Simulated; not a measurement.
Job for the program: R-CCSD(T)/aug-cc-pVDZ on CH2F2 (SMILES FCF) with ghost functions, monomers drawn apart or pushed together.

Input:
```yaml
crystal:
  periodic: [false, false, false]
  atoms:
    - {symbol: F, position_ang: [0.00943253, -1.10815893, 4.21128490]}
    - {symbol: C, position_ang: [0.27027874, 0.21030984, 4.47353401]}
    - {symbol: F, position_ang: [1.41106134, 0.27614975, 5.22082847]}
    - {symbol: H, position_ang: [-0.55466492, 0.60906631, 5.06627067]}
    - {symbol: H, position_ang: [0.42848267, 0.72449746, 3.52682449]}
basis:
  gaussian:
    orbitals: aug-cc-pVDZ
    ghost_atoms:
      - {symbol: C, position_ang: [0.38733270, -0.58090090, 0.42494774]}
      - {symbol: O, position_ang: [0.26263912, 0.75478116, 0.90939438]}
      - {symbol: H, position_ang: [-0.26976574, -0.76405044, -0.43107691]}
      - {symbol: H, position_ang: [0.09220578, -1.23806904, 1.24027692]}
      - {symbol: H, position_ang: [1.41819412, -0.81699190, 0.14291592]}
      - {symbol: H, position_ang: [0.53956317, 1.36427123, 0.21838249]}
magnetization: {spin_polarized: false}
correlation: {method: ccsd_t, electrons: outside_noble_gas}
scf: {lower_state_search: off}
```

The log:

```
WARN dft: RAYON_NUM_THREADS=2 ignored (pool sized by the plan → 2); use --threads N
Functional definition: HF
these checks for a lower state are left out or cut short: stability, starts, cluster_reference, orbital_swaps, neighbouring_geometries, increment
integrals: 0.51 GiB planned
1413 factors; integrals over basis functions are off by at most 9.2e-4 eV
mean field: 0.44 GiB planned
mean field evaluation 1: about -6472.9125 eV, gradient 2.8e1 eV
mean field evaluation 2: about -6472.9133 eV, gradient 2.8e1 eV
mean field evaluation 4: about -6474.4215 eV, gradient 2.4e0 eV
mean field evaluation 8: about -6474.4407 eV, gradient 1.3e-1 eV
mean field -6474.44081940 eV, -237.9313115793 hartree, gradient 9.7e-7 eV, S^2 0.000000; 0 other end points of the search recorded, 0 dependent functions left out
3 core orbitals not correlated
reference -6474.44081940 eV, -237.9313115793 hartree; 10, 10 occupied and 156, 156 virtual orbitals, 1413 factors
second order -15.07458036 eV of doubles, -0.00000000 eV of singles
coupled cluster: 1.63 GiB planned
cycle   1  -15.09517491 eV  change   -2.1e-2 eV  update   8.9e-2
cycle   2  -15.43936366 eV  change   -3.4e-1 eV  update   2.4e-2
cycle   3  -15.52538546 eV  change   -8.6e-2 eV  update   1.2e-2
cycle   4  -15.51990702 eV  change    5.5e-3 eV  update   2.3e-3
cycle   5  -15.51830742 eV  change    1.6e-3 eV  update   1.1e-3
cycle   6  -15.51897271 eV  change   -6.7e-4 eV  update   3.5e-4
cycle   7  -15.51894824 eV  change    2.4e-5 eV  update   1.2e-4
cycle   8  -15.51886597 eV  change    8.2e-5 eV  update   3.9e-5
cycle   9  -15.51886743 eV  change   -1.5e-6 eV  update   1.2e-5
perturbative correction -0.39772182 eV, -0.0146160074 hartree
Total energy: -6490.35740865 eV, -238.5162354456 hartree
Checks for a lower state left out: stability, starts, cluster_reference, orbital_swaps, neighbouring_geometries, increment
```

The run converged.

Cost: about 50 core-seconds (a rough figure).
